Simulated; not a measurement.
Input file:

```yaml
crystal:
  periodic: [false, false, false]
  atoms:
    - {symbol: Pt, position_ang: [-0.146707, 0.001090, 0.000919]}
    - {symbol: C, position_ang: [1.831693, -0.013606, -0.011469]}
    - {symbol: H, position_ang: [2.181709, -1.050679, -0.008565]}
    - {symbol: H, position_ang: [2.198829, 0.505357, 0.879556]}
    - {symbol: H, position_ang: [2.187545, 0.496531, -0.912118]}
basis:
  gaussian: {orbitals: def2-SVP}
magnetization: {spin_polarized: true, initial_magnetization: 3}
hamiltonian: {xc: {name: PBE}}
correlation: {method: rpa, electrons: outside_noble_gas}
```

```sh
$ dft run in.yaml --threads 1 --pin off --events-out ev --progress --plain --max-ram 4096MiB --backend cpu
```

Log:

```
632 factors; integrals over basis functions are off by at most 1.2e-3 eV
mean field evaluation 1: about -4319.4236 eV, gradient 4.1e1 eV
mean field evaluation 2: about -4319.4209 eV, gradient 4.1e1 eV
mean field evaluation 4: about -4321.6578 eV, gradient 3.2e1 eV
mean field evaluation 8: about -4327.6899 eV, gradient 3.9e0 eV
mean field evaluation 16: about -4327.8297 eV, gradient 8.7e-2 eV
mean field evaluation 32: about -4327.8300 eV, gradient 6.2e-5 eV
mean field evaluation 64: about -4327.1431 eV, gradient 7.5e0 eV
mean field evaluation 96: about -4327.8170 eV, gradient 7.3e-1 eV
mean field evaluation 128: about -4327.8273 eV, gradient 4.5e-1 eV
mean field evaluation 160: about -4327.8232 eV, gradient 3.5e-1 eV
mean field evaluation 192: about -4327.8300 eV, gradient 2.4e-2 eV
mean field evaluation 224: about -4327.8170 eV, gradient 7.3e-1 eV
mean field -4327.82999499 eV, -159.0448188073 hartree, gradient 1.6e-9 eV, S^2 3.751159; 8 other end points of the search recorded, 0 dependent functions left out
5 core orbitals not correlated: weight in the atoms' cores, before any rotation towards them, 0.999 or more for the frozen orbitals, at most 0.000 for the correlated occupied ones
reference -4295.50310121 eV, -157.8568273729 hartree; 10, 7 occupied and 46, 49 virtual orbitals, 632 factors
Total energy: -4311.36290917 eV, -158.4396645651 hartree
```

Ran on 1 thread of AMD EPYC 7R13, shared host: 20 s wall, 0.2 GiB peak host memory.
